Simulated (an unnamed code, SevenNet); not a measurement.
For C (R-3m, No. 166, 4 atoms in the primitive cell, a and c of the hexagonal cell; start mp-2516584; flat graphene layers in another stacking than usual graphite's), the machine-learned potential SevenNet-0 (trained on PBE and PBE+U data) gives:

| Quantity | Value |
|---|---|
| lattice parameter a | 2.468 Å |
| c axis length | 24.543 Å |

What does r²SCAN+rVV10 (unnamed code, plane waves, PAW) give for the same quantities?


- lattice constant a: 2.455 Å (shrinks by 0.5 %)
- lattice parameter c: 20.605 Å (falls by 16 %)

Changes are worked out from the printed values.

Unless a cell is named, each level is at its own relaxed cell (SevenNet-0 10.79, r²SCAN+rVV10 8.96 Å³/atom).

Caveats: both levels keep the same stacking of flat layers, but SevenNet-0 sets them much further apart, as its PBE training data lack the long-range dispersion that rVV10 adds; the relaxation could not lower the start's symmetry, so the cell can be a saddle point above a distorted one (SevenNet-0, r²SCAN+rVV10). The unnamed code's density-functional and Hartree–Fock values are scalar-relativistic unless marked +SOC, with PAW data made under PBE.

A start named mp-… is a Materials Project structure, which need not be a measured phase.
